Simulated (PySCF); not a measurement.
An unknown gives this computed stick spectrum. The calculation used PySCF, TDDFT PBE0/def2-SVPD, vertical, gas phase, core orbitals frozen in the response. Geometries: PBE0-D3(BJ)/def2-SVP, one conformer each.

```
state  λ (nm)       f
   S1   214.8  0.0011
   S2   201.3  0.0004
   S3   187.5   0.046
   S4   182.3  0.0076
   S5   175.1  0.0015
   S6   171.9  0.0036
   S7   169.4   0.028
   S8   167.0   0.131
   S9   162.2   0.303
  S10   157.7   0.665
```

Task: Which structure fits? All have the formula C5H8O.
A. `CO[C@]12C[C@H]1C2`
B. `O=CC1CCC1`
C. `C=C=CCOC`

Result: C. Its S1 lies at 5.77 eV; the nearest of the others has S1 at 6.70 eV. S1 is HOMO→LUMO (63%), HOMO-1→LUMO+1 (13%), HOMO-2→LUMO (11%). Löwdin shares by element: HOMO carbon 49% or more, oxygen 24% (atoms not listed hold the other 26%); LUMO carbon 69% or more, hydrogen 6% or more (atoms not listed hold the other 25%). At the same level the other candidates give, for their lowest levels:
- `O=CC1CCC1`: 289 nm (f 0.000); 179 nm (f 0.001); 177 nm (f 0.014); 174 nm (f 0.045); 169 nm (f 0.019); T1 3.66 eV; HOMO -7.39, LUMO -0.77 eV
- `CO[C@]12C[C@H]1C2`: 185 nm (f 0.034); 174 nm (f 0.019); 173 nm (f 0.001); 167 nm (f 0.000); 164 nm (f 0.034); HOMO -6.94, LUMO 0.84 eV

Conformer computed: `[CH2:1]=[C:2]=[CH:3][CH2:4][O:5][CH3:6]`: C2–C3–C4–O5 131°, C3–C4–O5–C6 177°.
Triplets come from the Tamm–Dancoff approximation.

Run times: 3 timed runs behind this (TDDFT PBE0/def2-SVPD; inputs of 14 atoms) took 24 s to 1.9 min of wall time each, on one thread of Arm Neoverse V2 (where recorded). Some hosts were shared, so the times are rough.
